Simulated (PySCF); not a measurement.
**NClO (nitrosyl chloride): levels of theory compared**

Aim: a comparison of 4 runs (BCCD(T)/STO-6G, CCSDT(Q)/STO-6G, CCSDTQ/STO-6G, QCISD(T)/STO-6G) of NClO (nitrosyl chloride). The job is set up through a Python script.

Program for the calculation: PySCF 2.14.0.

19 further runs of the same task are left out: 8 that didn't finish, 11 set aside as unsound or not needed.

**1. Starting point**

NClO: 3 atoms, total charge 0, spin state singlet. SMILES: `O=NCl`. The coordinates come from a GFN2-xTB relaxation.

Bond lengths: O1–N2 1.163 Å, N2–Cl3 1.793 Å. Angles: O1–N2–Cl3 115.6°.

**2. The energy at BCCD(T)/STO-6G (run 1)**

Input file calc.py:

```python
# nitrosyl chloride
from pyscf import gto, cc
from pyscf.cc.bccd import bccd_kernel_

molecule = gto.M(
    atom='''
O      0.995450    -0.326040     0.512650
N      0.005860    -0.551390    -0.056070
Cl    -1.001310     0.877440    -0.456580
''',
    max_memory=1860,
    basis='sto-6g',
    verbose=3,
    spin=0,
)

calc0 = molecule.RHF()
calc0.conv_tol = 1e-10
calc0.kernel()
if not calc0.converged:
    calc0 = calc0.newton().run(calc0.mo_coeff, calc0.mo_occ)

mycc = cc.CCSD(calc0, frozen=7).run()
mycc = bccd_kernel_(mycc, diis=True)
e_t = mycc.ccsd_t()
etot = mycc.e_tot + e_t
print('E(%s) = %.9f' % ('BCCD(T)', etot))
```

Command:

```sh
$ OMP_NUM_THREADS=1 python calc.py
```

Standard output:

```text
converged SCF energy = -586.706215593761
E(CCSD) = -586.8682544323176  E_corr = -0.1620388385564825
BCCD loop starts.

[... 25 lines left out ...]
CCSD converged
[... 23 lines left out ...]
CCSD converged
[... 24 lines left out ...]
CCSD converged
[... 20 lines left out ...]
CCSD converged
[... 3 lines left out ...]
E(BCCD(T)) = -586.874781289
```

Run time: 1.3 s. Hardware: 1 thread of AMD EPYC 7R43 (Zen 3), shared host; peak memory 0.11 GiB.

**3. The energy at CCSDT(Q)/STO-6G (run 2)**

Input file calc.py:

```python
# nitrosyl chloride
from pyscf import gto, scf, cc

molecule = gto.M(
    atom='O 0.995450 -0.326040 0.512650; N 0.005860 -0.551390 -0.056070; Cl -1.001310 0.877440 -0.456580',
    basis='sto-6g',
    spin=0,
    max_memory=1860,
    verbose=3,
)

hf = scf.RHF(molecule)
hf.conv_tol = 1e-10
hf.kernel()
if not hf.converged:
    hf = hf.newton().run(hf.mo_coeff, hf.mo_occ)

mycc = cc.CCSDT(hf, frozen=7)
mycc.kernel()
e_bracket, e_q = mycc.ccsdt_q()
etot = mycc.e_tot + e_q
print('E(%s) = %.9f' % ('CCSDT(Q)', etot))
```

Command:

```sh
$ OMP_NUM_THREADS=1 python calc.py
```

Standard output:

```text
converged SCF energy = -586.706215593761
_make_eris_incore_RCCSDT

WARN: A large `blksize` is being used, which may cause large memory consumption
      for storing contraction intermediates. If memory is sufficient, consider using
      `pyscf.cc.rccsdt_highm.RCCSDT` instead.

RCCSDT converged
E(RCCSDT) = -586.8761236715175   E_corr = -0.1699080777562651
E_corr(same-spin) = -0.028900694268132
E_corr(oppo-spin) = -0.141007383488133
_make_eris_incore_RCCSDT
E(CCSDT(Q)) = -586.876880119
```

Wall time 3.9 s (1 thread of AMD EPYC 7R43 (Zen 3), shared host); peak memory 0.1 GiB.

Run 3 isn't shown in full; the table further down has it.

**4. A single-point energy at QCISD(T)/STO-6G (run 4)**

Input file job.py:

```python
# nitrosyl chloride
from pyscf import gto, scf, cc

system = gto.Mole()
system.atom = 'O 0.995450 -0.326040 0.512650; N 0.005860 -0.551390 -0.056070; Cl -1.001310 0.877440 -0.456580'
system.max_memory = 1860
system.verbose = 3
system.basis = 'sto-6g'
system.charge = 0
system.build()

hf = scf.RHF(system)
hf.conv_tol = 1e-10
hf.kernel()
if not hf.converged:
    hf = hf.newton().run(hf.mo_coeff, hf.mo_occ)

mycc = cc.QCISD(hf, frozen=7)
mycc.kernel()
e_t = mycc.qcisd_t()
etot = mycc.e_tot + e_t
print('Final energy', etot)
```

Command:

```sh
$ OMP_NUM_THREADS=1 python job.py
```

Standard output:

```text
converged SCF energy = -586.706215593761
E(QCISD) = -586.8709848508544  E_corr = -0.1647692570931822
QCISD(T) correction = -0.00479701586430865
Final energy -586.8757818667186
```

Wall time 0.91 s (1 thread of AMD EPYC 7R43 (Zen 3), shared host); peak memory 0.1 GiB.

**5. The series**

```
run            level  energy (Eh)  correlation energy (mEh)  wall time
  1   BCCD(T)/STO-6G  -586.874781                    -168.6      1.3 s
  2  CCSDT(Q)/STO-6G  -586.876880                    -170.7      3.9 s
  3    CCSDTQ/STO-6G  -586.876927                    -170.7       11 s
  4  QCISD(T)/STO-6G  -586.875782                    -169.6     0.91 s
```

**6. Results**

| quantity | value |
| --- | --- |
| run 4: total energy | -586.87578 Eh |
| run 4: dipole moment (Hartree–Fock density) | 1.29 D |
| run 4: HOMO energy (Hartree–Fock orbitals) | -9.99 eV |
| run 4: LUMO energy (Hartree–Fock orbitals) | 4.10 eV |
| run 4: HOMO–LUMO gap (Hartree–Fock orbitals) | 14.09 eV |
| run 4: correlation energy (7 core orbitals frozen) | -169.6 mEh |
| run 4: (T) correction | -4.80 mEh |
| run 4: T1 diagnostic | 0.022 |

What this shows: In runs 1, 2, 3, 4 the basis is minimal, so the values are rough. All runs together took 17 s, the longest 11 s.
